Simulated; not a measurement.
Harmonic frequencies (cm⁻¹) at PBE0-D4/def2-TZVP from the program: 122, 123, 140, 204, 240, 353, 526, 705, 817, 951, 1042, 1179, 1180, 1184, 1208, 1243, 1345, 1464, 1480, 1481, 1489, 1496, 1498, 1835, 3067, 3068, 3146, 3146, 3180, 3180.

(1) Which molecule is it?
A. `COCOC=O`
B. `CCCC#N`
C. `COC(=O)OC`
D. `CCC(=O)O`

## Answers

(1) C.

Wall times of runs on species here: PBE0-D4/def2-TZVP vibrational analysis (4 runs), 91 s to 3.2 min each. They ran on 4 threads of AMD EPYC 9R45 or Arm Neoverse V1 (where recorded). Some shared hosts; development build.
